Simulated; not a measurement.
Molecule: C₃H₁₂OSi₂ (charge 0, singlet). 
Structure (B3LYP-D3(BJ)/def2-TZVP minimum search):
```
O
C 1 1.4276
H 2 1.0970 1 110.78
H 2 1.0979 3 106.74 1 120.82
Si 1 1.6575 2 123.00 3 67.67
H 5 1.4900 1 108.34 2 55.84
C 5 1.8620 6 110.82 1 -116.24
H 7 1.0912 5 110.95 6 59.37
H 7 1.0920 8 108.08 5 -121.62
H 7 1.0924 8 108.11 9 -116.73
C 5 1.8707 6 108.38 1 120.47
H 11 1.0921 5 111.61 6 -58.54
H 11 1.0924 12 108.07 5 122.38
H 11 1.0929 12 107.46 13 116.29
Si 2 1.8912 3 110.12 4 119.45
H 15 1.4805 2 109.90 3 -178.07
H 15 1.4806 16 109.44 2 120.76
H 15 1.4848 16 109.26 17 119.53
```


Quantity: enthalpy of formation at 298 K (from the atomisation energy, B3LYP-D3(BJ)/def2-TZVP harmonic zero-point and thermal terms from the program, and the atoms' enthalpies of formation in the G2/97 table, which holds older values for B and Si; no spin-orbit terms, and no core term in the frozen-core levels), in kJ/mol. Correlated levels leave the core frozen unless marked. Open shells are spin-unrestricted. Spin-orbit coupling is left out. Non-relativistic. The coupled-cluster limit lacks core correlation, which all-electron functionals hold. Basis-set limits of correlation are two-point, X^-3; Hartree-Fock from the larger set.

| level | program | enthalpy of formation at 298 K (kJ/mol) |
|---|---|---|
| HF/6-31G* | unnamed code | 1321.0 |
| B97M-V/def2-TZVPD | unnamed code | -338.4 |
| BHLYP/def2-TZVPD | unnamed code | -166.1 |
| r2SCAN0/def2-TZVPD | unnamed code | -265.9 |
| B2GP-PLYP/def2-TZVPD | unnamed code | -230.2 |
| B2PLYP-D4/def2-TZVPD | unnamed code + dftd4 | -264.6 |
| B2PLYP/def2-TZVPD | unnamed code | -237.5 |

Task: Estimate the value at CCSD(T)/CBS(cc-pV(T+d)Z,cc-pV(Q+d)Z) as computed with an electronic-structure code.

Result: -346.3 kJ/mol
